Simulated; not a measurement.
# CH5Al (singlet): trial inputs and their diagnosis at a displaced geometry (v1)

1 input is run for CH5Al (singlet) as typed; the log has to tell whether the result can be used and what must change.

Program: an electronic-structure code, Gaussian basis. Level of theory: the settings change from run to run. These are calculated values, not measurements.

18 further runs of the same task are left out: 9 that didn't finish, 9 set aside as unsound or not needed.

## Step 1: What is computed

The geometry is a PBE0/def2-TZVP stationary point (not a proven minimum) with its atoms shifted at random (size 0.040 Å).

7 atoms, charge 0, spin multiplicity 1.

Atoms are counted from 1 here; the program's logs count them from 0.

Bond lengths: Al1–C2 1.962 Å, Al1–H3 1.604 Å, Al1–H4 1.596 Å, C2–H5 1.112 Å, C2–H6 1.132 Å, C2–H7 1.144 Å. Angles: C2–Al1–H3 117.8°, C2–Al1–H4 119.9°, H3–Al1–H4 122.3°, Al1–C2–H5 117.0°, Al1–C2–H6 111.2°, Al1–C2–H7 110.5°, H5–C2–H6 100.8°, H5–C2–H7 112.0°, H6–C2–H7 104.2°.

As a file:

```xyz
7

Al    0.0032    0.0034    0.6647
C     0.0024   -0.0195   -1.2972
H     0.0503    1.4305    1.3953
H    -0.0525   -1.3691    1.4770
H    -0.0948   -1.0108   -1.7911
H    -0.9061    0.5135   -1.7123
H     0.8896    0.5770   -1.7048
```

## Step 2: Attempt 1

in.yaml

```yaml
crystal:
  periodic: [false, false, false]
  atoms:
    - {symbol: Al, position_ang: [0.003190, 0.003418, 0.664725]}
    - {symbol: C, position_ang: [0.002357, -0.019528, -1.297243]}
    - {symbol: H, position_ang: [0.050321, 1.430483, 1.395299]}
    - {symbol: H, position_ang: [-0.052456, -1.369050, 1.476958]}
    - {symbol: H, position_ang: [-0.094840, -1.010760, -1.791144]}
    - {symbol: H, position_ang: [-0.906071, 0.513528, -1.712289]}
    - {symbol: H, position_ang: [0.889567, 0.576999, -1.704778]}
basis:
  gaussian: {orbitals: cc-pVDZ, fitting: {mean_field: def2-universal-jkfit}, point_charges: [{charge: -0.50, position_ang: [4.246, -0.483, 0.255]}]}
correlation: {method: sc_nevpt2, electrons: valence, active_space: {window: {electrons: 2, orbitals: 2}, places: [1, 2]}}
```

Run with:

```
> dft run in.yaml --threads 1 --pin off --events-out ev --progress --plain --max-ram 2393MiB
```

Output:

```text
Error: invalid value for `correlation.active_space`: name one of window, places and ras
```

Run time: 0.03 s. Hardware: 1 thread of Arm Neoverse V2, shared host.

Diagnosis: The run was refused. The active space is defined twice. To mend it, keep one definition.

## Step 3: How the runs ended

```csv
attempt,level,ended,cause,time
1,"NEVPT2(2,2)/cc-pVDZ",refused,the active space is defined twice,0.03 s
```

1 refused.
